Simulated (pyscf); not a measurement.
HO–S–Zn–SH + H₂ → HS–Zn–SH + H₂O, a four-centre exchange (singlet surface; O–S, H–H broken, H–S, H–O formed). Single points on ωB97X-D3(BJ)/def2-SVP structures (PySCF, gas phase). Energies in kcal/mol from the separated reactants.

Small-basis levels: PySCF, no dispersion term, spherical d functions. AM1 to PM7: differences of heats of formation from MOPAC, which are fitted to 298 K values and so differ in kind from electronic energies by zero-point and thermal terms. GFN2-xTB: tblite. Cost: rough CPU time at the saddle relative to B3LYP/6-31G*+LANL2DZ, from one job on a shared machine; the number of SCF cycles and machine load can outweigh basis size, so B3LYP/STO-3G's high figure is no sign that a minimal basis costs more.

| level | barrier | reaction energy | cost |
|---|---|---|---|
| HF/STO-3G | 66.1 | -24.6 | 0.1 |
| HF/3-21G | 32.3 | -35.1 | 0.09 |
| SVWN5/6-31G*+LANL2DZ | 34.8 | -33.7 | 1 |
| B3LYP/STO-3G | 26.2 | -6.3 | 3 |
| B3LYP/3-21G | 17.4 | -25.6 | 0.8 |
| B3LYP/LANL2DZ | 29.2 | -41.0 | 0.7 |
| B3LYP/6-31G*+LANL2DZ | 47.4 | -35.0 | 1 |
| B3LYP/6-311+G**+LANL2DZ | 44.6 | -44.5 | 2 |
| PBE/def2-SVP | 39.7 | -38.2 | 2 |
| B3LYP/def2-SVP | 45.6 | -40.2 | 1 |
| GFN2-xTB | 41.3 | -30.2 | – |
| PM7 | 51.1 | -0.3 | – |
| ωB97M-D3(BJ)/def2-TZVP | 54.8 | -41.0 | – |

Against the last row the barrier runs from -37.5 (B3LYP/3-21G) to +11.3 kcal/mol (HF/STO-3G). ωB97M-D3(BJ)/def2-TZVP has limits of its own. On the product side the descent ends in an adduct with a O–Zn contact (not fully relaxed), 12.5 kcal/mol under the separated species and 109.5 kcal/mol under the saddle at ωB97X-D3(BJ)/def2-TZVP. This is the saddle that the search found; another between the same sides may lie lower. A restricted solution here is unstable towards spin polarisation, so biradical character is likely and single-reference numbers are less safe. In the def2 sets elements up to Kr have no core potential.
